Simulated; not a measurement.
**A basis-limit estimate, worked out**

An elementary step of CH2ClF2 (charge -1), closed shell ([CH₂F₂ ([F][CH2][F]) + Cl]⁻ → [CH₂ClF ([F][CH2][Cl]) + F]⁻; bonds formed: C2–Cl4; bonds broken: F1–C2). “Start” is the structure reached by relaxing down from the saddle towards the reactants; PBE0-D4/def2-TZVPD structures. The saddle:

```
6
angstrom
F -0.3899 -1.9606 0.1134
C 0.0074 0.0823 -0.0260
F -0.4842 0.1799 -1.2487
Cl 0.6005 2.0488 0.3410
H 0.9799 -0.3641 0.0547
H -0.7138 0.0138 0.7657
```

Basis: def2-TZVPPD and def2-QZVPPD; cores frozen in the correlated methods.

Energies in eV:

| quantity | saddle | start |
| --- | --- | --- |
| Hartree–Fock, triple zeta (X = 3) | -18980.17597 | -18982.37083 |
| Hartree–Fock, quadruple zeta (X = 4) | -18980.75692 | -18982.95718 |
| MP2 correlation, X = 3 | -24.58043 | -24.00255 |
| MP2 correlation, X = 4 | -26.67548 | -26.09588 |
| CCSD(T) correlation, X = 3 | -26.11743 | -25.56525 |

(1) Work out the barrier at the basis limit: extrapolate Hartree–Fock as E(X) = E∞ + A exp(−7.88 √X) and the MP2 correlation as E(X) = E∞ + B X^−2.97 (the exponents that Neese and Valeev fitted for def2-TZVPP and QZVPP, reused here for the diffuse sets), then add CCSD(T) − MP2 in triple zeta.

The T1 diagnostic stays at or below 0.018.

Results:

(1) Each step is linear, so take the differences first (saddle − start): Hartree–Fock 2.19486 (X = 3) and 2.20026 (X = 4); MP2 correlation -0.57788 and -0.57960; CCSD(T) correlation -0.55218.
Two points give E∞ = E(4) + w [E(4) − E(3)], with w = 1/(exp(7.88 (2 − √3)) − 1) = 0.1377 for Hartree–Fock and w = 1/((4/3)^2.97 − 1) = 0.7407 for the correlation.
Hartree–Fock: 2.20026 + 0.1377 × 0.00540 = 2.2010 eV.
MP2 correlation: -0.57960 + 0.7407 × (-0.00172) = -0.5809 eV.
CCSD(T) − MP2: -0.55218 − (-0.57788) = 0.0257 eV.
Sum: 2.2010 + (-0.5809) + 0.0257 = 1.6458 eV, or 37.95 kcal/mol. Plain CCSD(T) in triple zeta gives 1.6427 eV, so the larger basis shifts the result by 0.0031 eV.

Labels in which every atom is bracketed show which atoms are joined, not bond orders.

For scale, one of the runs: CCSD(T)/def2-TZVPPD, 202 basis functions, launched by `dft run in.yaml --threads 4 --pin off --events-out ev --progress --plain --max-ram 9574MiB`. Hardware: 4 CPU threads of an Arm Neoverse V1, shared host. Wall time 66 s; peak host memory 2.7 GiB.
